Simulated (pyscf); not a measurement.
H₂O (SMILES O) + O=Sn: (SMILES [O]=[Sn]) [singlet] → HO–Sn:–OH (SMILES [OH][Sn][OH]) [singlet], an addition across a multiple bond or ene-type step (singlet surface; H–O broken, O–Sn, H–O formed). PySCF, gas phase, ωB97X-D3(BJ)/def2-SVP geometries. MP2 and CC: frozen core, UHF for open shells. ΔMP2 is the change of the MP2 total energy from the triple- to the quadruple-zeta basis. Energies in eV from the separated reactants.

Small-basis levels: PySCF, no dispersion term, spherical d functions. AM1 to PM7: differences of heats of formation from MOPAC. GFN2-xTB: tblite. Cost: rough CPU time at the saddle relative to B3LYP/6-31G*+LANL2DZ, from one job on a shared machine.

```
level                             barrier  reaction energy        cost
--------------------------------  -------  ---------------  ----------
HF/6-31G*+LANL2DZ                   -0.32            -2.49         0.2
SVWN5/6-31G*+LANL2DZ                -1.17            -2.12         0.9
BP86/6-31G*+LANL2DZ                 -0.61            -1.73           1
PBE/6-31G*+LANL2DZ                  -0.67            -1.79           1
B3LYP/LANL2DZ                       -0.66            -2.13         0.9
B3LYP/6-31G*+LANL2DZ                -0.54            -1.91           1
M06-2X/6-31G*+LANL2DZ               -0.71            -2.25           2
PBE/def2-SVP                        -0.73            -1.79           2
GFN2-xTB                            -0.10            -1.86           –
AM1                                 -0.28            -2.77           –
PM6                                 -0.10            -1.56           –
PM7                                 -0.21            -1.93           –
CCSD(T)/def2-TZVPP + ΔMP2(QZVPP)    -0.26            -1.72           –
```

Against the last row the barrier runs from -0.90 (SVWN5/6-31G*+LANL2DZ) to +0.17 eV (GFN2-xTB). CCSD(T)/def2-TZVPP + ΔMP2(QZVPP) has limits of its own. On the reactant side the descent ends in an adduct with a O–Sn contact, 0.60 eV under the separated species and 0.08 eV under the saddle at ωB97X-D3(BJ)/def2-TZVP. At CCSD(T) the saddle lies under the separated reactants, which points to a path from their complex (located at ωB97X-D3(BJ) alone). What is counted as formed (O–Sn) is already present as a longer contact in the reactant adduct; forming that adduct is a step of its own. At ωB97X-D3(BJ) the barrier from the zero used here is -0.52 eV. This is the saddle that the search found; another between the same sides may lie lower. The CCSD(T) − MP2 part came from the unnamed code, without density fitting, on the same reference. The largest closed-shell T1 diagnostic is 0.033, which may signal static correlation. The frozen core leaves the outer d or s,p core shells of the metals and heavy elements correlated in the MP2 and CC values, and def2-TZVPP describes them poorly, which can shift differences by a few kcal/mol. Elements past Kr carry the def2 core potentials, without spin-orbit coupling.
